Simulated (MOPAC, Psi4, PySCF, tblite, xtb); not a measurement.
Dimer HF ··· HF (SMILES F and F) at R = 2.71 Å between the centres of mass, closest contact 1.88 Å (a higher rigid-body minimum at GFN2-xTB). Geometry in Å and degrees:

```
F
H 1 0.9245
H 1 1.8774 2 129.32
F 3 0.9245 1 151.52 2 -0.57
```

Levels: GFN2-xTB (tblite); SAPT0/jun-cc-pVDZ, frozen core (Psi4); revPBE/def2-TZVP, counterpoise-corrected (Psi4); revPBE-D3(BJ)/def2-TZVP, counterpoise-corrected (Psi4); PBE/def2-TZVP, counterpoise-corrected (Psi4); PBE-D3(BJ)/def2-TZVP, counterpoise-corrected (Psi4); wB97X-D/def2-TZVP, counterpoise-corrected (Psi4); HF/aug-cc-pVTZ, counterpoise-corrected (Psi4); MP2/aug-cc-pVTZ = Psi4 with DF-MP2/aug-cc-pVTZ, frozen core, counterpoise-corrected; SCS-MP2/aug-cc-pVTZ = DF-SCS-MP2/aug-cc-pVTZ, frozen core, counterpoise-corrected run with Psi4 1.11; MP2/aug-cc-pVDZ = Psi4 with DF-MP2/aug-cc-pVDZ, frozen core, counterpoise-corrected; CCSD/aug-cc-pVDZ = DF-CCSD/aug-cc-pVDZ, frozen core, counterpoise-corrected (Psi4); CCSD(T)/aug-cc-pVDZ = DF-CCSD(T)/aug-cc-pVDZ, frozen core, counterpoise-corrected (Psi4 1.11); PM3, restricted, heats of formation (MOPAC); AM1, restricted, heats of formation (MOPAC); GFN1-xTB (xtb); RKS-B3LYP/6-31G* = PySCF with restricted B3LYP/6-31G*, spherical d, no counterpoise correction; RHF/LANL2DZ = restricted Hartree-Fock/LANL2DZ, no counterpoise correction in PySCF; RKS-B3LYP/LANL2DZ = restricted B3LYP/LANL2DZ, no counterpoise correction (PySCF); RKS-M06-2X/6-31G* = restricted M06-2X/6-31G*, spherical d, no counterpoise correction run with PySCF.

Problem. What interaction energy does each level give?

Solution. 
```json
[
 {"method": "RKS-B3LYP/LANL2DZ", "E_int / kJ/mol": "-31.85"},
 {"method": "RKS-B3LYP/6-31G*", "E_int / kJ/mol": "-30.47"},
 {"method": "RKS-M06-2X/6-31G*", "E_int / kJ/mol": "-29.52"},
 {"method": "RHF/LANL2DZ", "E_int / kJ/mol": "-27.08"},
 {"method": "GFN2-xTB", "E_int / kJ/mol": "-22.21"},
 {"method": "PM3", "E_int / kJ/mol": "-20.55"},
 {"method": "PBE-D3(BJ)/def2-TZVP", "E_int / kJ/mol": "-18.69"},
 {"method": "GFN1-xTB", "E_int / kJ/mol": "-18.68"},
 {"method": "SAPT0/jun-cc-pVDZ", "E_int / kJ/mol": "-17.99"},
 {"method": "PBE/def2-TZVP", "E_int / kJ/mol": "-17.74"},
 {"method": "wB97X-D/def2-TZVP", "E_int / kJ/mol": "-16.49"},
 {"method": "MP2/aug-cc-pVTZ", "E_int / kJ/mol": "-15.12"},
 {"method": "revPBE-D3(BJ)/def2-TZVP", "E_int / kJ/mol": "-14.41"},
 {"method": "CCSD(T)/aug-cc-pVDZ", "E_int / kJ/mol": "-14.22"},
 {"method": "HF/aug-cc-pVTZ", "E_int / kJ/mol": "-14.09"},
 {"method": "MP2/aug-cc-pVDZ", "E_int / kJ/mol": "-13.99"},
 {"method": "CCSD/aug-cc-pVDZ", "E_int / kJ/mol": "-13.90"},
 {"method": "SCS-MP2/aug-cc-pVTZ", "E_int / kJ/mol": "-13.84"},
 {"method": "AM1", "E_int / kJ/mol": "-12.16"},
 {"method": "revPBE/def2-TZVP", "E_int / kJ/mol": "-11.99"}
]
```
